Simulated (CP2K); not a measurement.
# LRC-wPBEh/DZVP-MOLOPT-PBE0-GTH (core potential, admm exchange DEFAULT, admm type ADMMQ, ngrids 5) run of C2H4Si (ethynylsilane), part 2 of 2

CP2K 2026.2. Earlier steps stand in the parts before.

## 3. The distorted shape, same level

Contents of molecule.xyz:

```xyz
7

C     -0.393962    -1.898482     0.279949
C     -0.266923    -0.718686     0.112583
Si     0.355973     0.999883    -0.105801
H     -1.028435    -3.015303     0.242731
H     -0.141417     1.606097    -1.496009
H     -0.371030     1.830865     0.912373
H      1.855208     1.049329    -0.066354
```

Contents of gas.inp:

```
&GLOBAL
  PROJECT gas
  RUN_TYPE ENERGY
  PRINT_LEVEL MEDIUM
&END

&FORCE_EVAL
  METHOD QUICKSTEP
  &DFT
    BASIS_SET_FILE_NAME BASIS_MOLOPT_UZH
    BASIS_SET_FILE_NAME BASIS_ADMM_UZH
    POTENTIAL_FILE_NAME POTENTIAL_UZH
    &QS
      METHOD GPW
      EPS_DEFAULT 1.0E-10
    &END
    &MGRID
      CUTOFF 320
      REL_CUTOFF 60
      NGRIDS 5
    &END
    &POISSON
      PERIODIC NONE
      POISSON_SOLVER ANALYTIC
    &END
    &SCF
      SCF_GUESS ATOMIC
      EPS_SCF 5.0E-07
      MAX_SCF 80
      ADDED_MOS 10
      &DIAGONALIZATION
        ALGORITHM STANDARD
      &END
      &MIXING
        METHOD DIRECT_P_MIXING
        ALPHA 0.4
      &END
    &END
    &XC
      &XC_FUNCTIONAL
        &HYB_GGA_XC_LRC_WPBEH
        &END
      &END
      &HF
        FRACTION 1.0
        &SCREENING
          EPS_SCHWARZ 1.0E-09
        &END
        &INTERACTION_POTENTIAL
          POTENTIAL_TYPE MIX_CL
          SCALE_COULOMB 0.2
          SCALE_LONGRANGE 0.8
          OMEGA 0.2
        &END
        &MEMORY
          MAX_MEMORY 1050
        &END
      &END
    &END
    &AUXILIARY_DENSITY_MATRIX_METHOD
      ADMM_TYPE ADMMQ
      EXCH_CORRECTION_FUNC DEFAULT
    &END
    &PRINT
      &MOMENTS
        PERIODIC F
        REFERENCE COM
        MAX_MOMENT 1
      &END
      &MO ON
        ENERGIES T
        OCCUPATION_NUMBERS T
        NDIGITS 6
        &EACH
          QS_SCF 0
        &END
        ADD_LAST NUMERIC
      &END
      &HIRSHFELD OFF
      &END
    &END
  &END
  &SUBSYS
    &CELL
      ABC 13.7 15.6 13.2
      PERIODIC NONE
    &END
    &TOPOLOGY
      COORD_FILE_NAME molecule.xyz
      COORD_FILE_FORMAT XYZ
      &CENTER_COORDINATES
      &END
    &END
    &KIND C
      BASIS_SET ORB DZVP-MOLOPT-PBE0-GTH-q4
      BASIS_SET AUX_FIT admm-dz-q4
      POTENTIAL GTH-PBE0-q4
    &END
    &KIND Si
      BASIS_SET ORB DZVP-MOLOPT-PBE0-GTH-q4
      BASIS_SET AUX_FIT admm-dz-q4
      POTENTIAL GTH-PBE0-q4
    &END
    &KIND H
      BASIS_SET ORB DZVP-MOLOPT-PBE0-GTH-q1
      BASIS_SET AUX_FIT admm-dz-q1
      POTENTIAL GTH-PBE0-q1
    &END
  &END
&END
```

Run with:

```console
$ OMP_NUM_THREADS=1 cp2k.psmp -i gas.inp -o gas.out
```

The program printed:

```text
CP2K| version string:                                       CP2K version 2026.2
 CP2K| Input file name                                                   gas.inp

 GLOBAL| Basis set file name                                    BASIS_MOLOPT_UZH
 GLOBAL| Potential file name                                       POTENTIAL_UZH
 GLOBAL| Coordinate file name                                       molecule.xyz
 GLOBAL| Method name                                                        CP2K
 GLOBAL| Project name                                                        gas
 GLOBAL| Run type                                                         ENERGY
 GLOBAL| FFT library                                                       FFTW3
 GLOBAL| Diagonalization library                                       ScaLAPACK
 GLOBAL| Global print level                                               MEDIUM
 GLOBAL| Total number of message passing processes                             1
 GLOBAL| Number of threads for this process                                    1
 GLOBAL| CPU model name                                                  UNKNOWN

 CELL| Volume [angstrom^3]:                                          2821.104000
 CELL| Vector a [angstrom]:      13.700     0.000     0.000   |a| =    13.700000
 CELL| Vector b [angstrom]:       0.000    15.600     0.000   |b| =    15.600000
 CELL| Vector c [angstrom]:       0.000     0.000    13.200   |c| =    13.200000
 CELL| Angle (b,c), alpha [degree]:                                    90.000000
 CELL| Angle (a,c), beta  [degree]:                                    90.000000
 CELL| Angle (a,b), gamma [degree]:                                    90.000000
 CELL| Numerically orthorhombic:                                             YES
 CELL| Periodicity                                                          NONE

 GENERATE|  Preliminary Number of Bonds generated:                             0
 GENERATE|  Achieved consistency in connectivity generation.

 DFT| Spin restricted Kohn-Sham (RKS) calculation                            RKS
 DFT| Multiplicity                                                             1
 DFT| Number of spin states                                                    1
 DFT| Charge                                                                   0
 DFT| Self-interaction correction (SIC)                                       NO
 DFT| Cutoffs: density                                              1.000000E-10
 DFT|          gradient                                             1.000000E-10
 DFT|          tau                                                  1.000000E-10
 DFT|          cutoff_smoothing_range                               0.000000E+00
 DFT| XC density smoothing                                                  NONE
 DFT| XC derivatives                                                          PW

 FUNCTIONAL| HYB_GGA_XC_LRC_WPBEH:
 FUNCTIONAL| {scale=1.000, spin-unpolarized}

 QS| Method:                                                                 GPW
 QS| Density plane wave grid type                        NON-SPHERICAL FULLSPACE
 QS| Number of grid levels:                                                    5
 QS| Density cutoff [a.u.]:                                                160.0
 QS| Multi grid cutoff [a.u.]: 1) grid level                               160.0
 QS|                           2) grid level                                53.3
 QS|                           3) grid level                                17.8
 QS|                           4) grid level                                 5.9
 QS|                           5) grid level                                 2.0
 QS| Grid level progression factor:                                          3.0
 QS| Relative density cutoff [a.u.]:                                        30.0
 QS| Interaction thresholds: eps_pgf_orb:                                1.0E-05
 QS|                         eps_filter_matrix:                          0.0E+00
 QS|                         eps_core_charge:                            1.0E-12
 QS|                         eps_rho_gspace:                             1.0E-10
 QS|                         eps_rho_rspace:                             1.0E-10
 QS|                         eps_gvg_rspace:                             1.0E-05
 QS|                         eps_ppl:                                    1.0E-02
 QS|                         eps_ppnl:                                   1.0E-07

 ADMM| Specific ADMM type specified                                        ADMMQ
 ADMM| Density matrix purification method                                   NONE
 ADMM| Orbital projection with charge constrain
 ADMM| eps_filter                                                0.000000000
 ADMM| Exchange functional in correction term                            (W)PBEX

 ATOMIC KIND INFORMATION

  1. Atomic kind: C                                     Number of atoms:       2

     Orbital Basis Set                                   DZVP-MOLOPT-PBE0-GTH-q4

       Number of orbital shell sets:                                           1
       Number of orbital shells:                                               5
       Number of primitive Cartesian functions:                                5
       Number of Cartesian basis functions:                                   14
       Number of spherical basis functions:                                   13
       Norm type:                                                              2

     Auxiliary Fit Basis Set                                          admm-dz-q4

[... 165 lines left out ...]
 Number of occupied orbitals:                                                  8
 Number of molecular orbitals:                                                18

 Number of orbital functions:                                                 59
 Number of independent orbital functions:                                     59

 SCF WAVEFUNCTION OPTIMIZATION

  Step     Update method      Time    Convergence         Total energy    Change
  ------------------------------------------------------------------------------

     1 P_Mix/Diag. 0.40E+00   15.8     0.88845603       -16.2541868691 -1.63E+01
     2 P_Mix/Diag. 0.40E+00   15.2     0.68853453       -16.8415653163 -5.87E-01
     3 P_Mix/Diag. 0.40E+00   15.1     0.45901236       -17.1446406831 -3.03E-01
     4 P_Mix/Diag. 0.40E+00   15.1     0.28918147       -17.3193333907 -1.75E-01
     5 P_Mix/Diag. 0.40E+00   15.3     0.17536597       -17.4225725899 -1.03E-01
     6 P_Mix/Diag. 0.40E+00   15.5     0.10474060       -17.4841625710 -6.16E-02
     7 P_Mix/Diag. 0.40E+00   15.2     0.06230172       -17.5209391041 -3.68E-02
     8 DIIS/Diag.  0.16E-02   15.1     0.03683480       -17.5429661687 -2.20E-02
     9 DIIS/Diag.  0.21E-02   14.9     0.00127610       -17.5759802519 -3.30E-02
    10 DIIS/Diag.  0.45E-03   15.2     0.00069238       -17.5759825036 -2.25E-06
    11 DIIS/Diag.  0.88E-03   14.8     0.00033876       -17.5759825697 -6.61E-08
    12 DIIS/Diag.  0.72E-04   14.6     0.00007118       -17.5759828441 -2.74E-07
    13 DIIS/Diag.  0.23E-04   14.8     0.00002530       -17.5759828506 -6.54E-09
    14 DIIS/Diag.  0.95E-05   14.7     0.00001533       -17.5759828517 -1.11E-09
    15 DIIS/Diag.  0.27E-05   14.7     0.00000477       -17.5759828519 -1.64E-10
    16 DIIS/Diag.  0.21E-05   14.7     0.00000162       -17.5759828519  1.35E-11
    17 DIIS/Diag.  0.14E-05   14.7     0.00000080       -17.5759828519 -7.87E-12
    18 DIIS/Diag.  0.21E-06   14.7     0.00000022       -17.5759828519 -6.25E-13

  *** SCF run converged in    18 steps ***

  Electronic density on regular grids:        -16.0000000000       -0.0000000000
  Core density on regular grids:               15.9999999983       -0.0000000017
  Total charge density on r-space grids:       -0.0000000018
  Total charge density g-space grids:          -0.0000000018

  Overlap energy of the core charge distribution:               0.00001773396427
  Self energy of the core charge distribution:                -42.28631336410604
  Core Hamiltonian energy:                                     12.05295014942535
  Hartree energy:                                              18.57075017396619
  Exchange-correlation energy:                                 -3.50818956976798
  Hartree-Fock Exchange energy:                                -2.40519797534781

  Total energy:                                               -17.57598285186603

 MO| EIGENVALUES AND OCCUPATION NUMBERS
 MO|
 MO|  Index      Eigenvalue [a.u.]        Eigenvalue [eV]             Occupation
 MO|      1              -0.860233             -23.408133               2.000000
 MO|      2              -0.669783             -18.225729               2.000000
 MO|      3              -0.571885             -15.561794               2.000000
[... 14 lines of this table left out ...]
 MO|     18               0.314780               8.565596               0.000000
 MO| Sum:                                                              16.000000
 MO| E(Fermi):           -0.365352 a.u.         -9.941722 eV
 MO| Band gap:            0.404405 a.u.         11.004429 eV

 !-----------------------------------------------------------------------------!
                     Mulliken Population Analysis

 #  Atom  Element  Kind  Atomic population                           Net charge
       1     C        1          4.133405                             -0.133405
       2     C        1          4.184710                             -0.184710
       3     Si       2          3.741846                              0.258154
       4     H        3          0.879056                              0.120944
       5     H        3          1.015225                             -0.015225
       6     H        3          1.025110                             -0.025110
       7     H        3          1.020648                             -0.020648
 # Total charge                             16.000000                  0.000000

 !-----------------------------------------------------------------------------!

 ELECTRIC/MAGNETIC MOMENTS
  Reference Point [Bohr]             12.24344435     15.79607708     13.06850683
  Charges
    Electronic=    -16.00000000    Core=    16.00000000    Total=     0.00000000
  Dipoles are based on the traditional operator.
  Dipole moment [Debye]
    X= -0.7034867E-01 Y= -0.2350651E+00 Z= -0.7072042E-01  Total=      0.2553545

 ENERGY| Total FORCE_EVAL ( QS ) energy [hartree]            -17.575982851866026

 MEMORY| Estimated peak process memory [MiB]                                1528

 -------------------------------------------------------------------------------
 ----                             MULTIGRID INFO                            ----
 -------------------------------------------------------------------------------
 count for grid        1:           9993          cutoff [a.u.]          160.00
 count for grid        2:           6028          cutoff [a.u.]           53.33
 count for grid        3:           3667          cutoff [a.u.]           17.78
 count for grid        4:            749          cutoff [a.u.]            5.93
 count for grid        5:             25          cutoff [a.u.]            1.98
 total gridlevel count  :          20462

 -------------------------------------------------------------------------------
 -                                                                             -
 -                                T I M I N G                                  -
 -                                                                             -
 -------------------------------------------------------------------------------
 SUBROUTINE                       CALLS  ASD         SELF TIME        TOTAL TIME
                                MAXIMUM       AVERAGE  MAXIMUM  AVERAGE  MAXIMUM
 CP2K                                 1  1.0    0.275    0.275  273.875  273.875
 qs_energies                          1  2.0    0.000    0.000  272.128  272.128
 scf_env_do_scf                       1  3.0    0.000    0.000  270.876  270.876
 scf_env_do_scf_inner_loop           18  4.0    0.002    0.002  270.876  270.876
 qs_ks_update_qs_env                 18  5.0    0.000    0.000  259.091  259.091
 rebuild_ks_matrix                   18  6.0    0.000    0.000  259.090  259.090
 qs_ks_build_kohn_sham_matrix        18  7.0    0.003    0.003  259.090  259.090
 qs_vxc_create                       36  8.0    0.001    0.001  225.974  225.974
 xc_vxc_pw_create                    36  9.0    1.002    1.002  225.973  225.973
 xc_rho_set_and_dset_create          36 10.0    1.153    1.153  180.688  180.688
 xc_functional_eval                  54 11.0    0.001    0.001  151.884  151.884
 xwpbe_lda_eval                      36 12.0  106.916  106.916  106.916  106.916
 fft_wrap_pw1pw2                    673 10.7    0.012    0.012  104.111  104.111
 fft_wrap_pw1pw2_160                381 12.1    9.358    9.358  100.445  100.445
 xc_pw_derive                       216 11.0    0.002    0.002   62.046   62.046
 -------------------------------------------------------------------------------

 -------------------------------------------------------------------------------
```

Wall time 4.6 min (1 thread of Arm Neoverse N1, shared host); peak memory 1.6 GiB.

## 4. Outcome

The summary covers parts 1 to 2.

Level: LRC-wPBEh/DZVP-MOLOPT-PBE0-GTH (core potential, admm exchange DEFAULT, admm type ADMMQ, ngrids 5).

| quantity | value |
| --- | --- |
| first shape: total energy | -17.61265 Eh |
| first shape: dipole moment | 0.17 D |
| first shape: HOMO energy | -9.99 eV |
| first shape: LUMO energy | 1.61 eV |
| first shape: HOMO–LUMO gap | 11.60 eV |
| distorted shape: total energy | -17.57598 Eh |
| distorted shape: dipole moment | 0.26 D |
| distorted shape: HOMO energy | -9.94 eV |
| distorted shape: LUMO energy | 1.06 eV |
| distorted shape: HOMO–LUMO gap | 11.00 eV |
| energy change with the atoms displaced | 0.998 eV |

With the atoms displaced the energy rises by 1.00 eV (96.3 kJ/mol). The first shape isn't relaxed at this level, so the change isn't measured from a minimum.
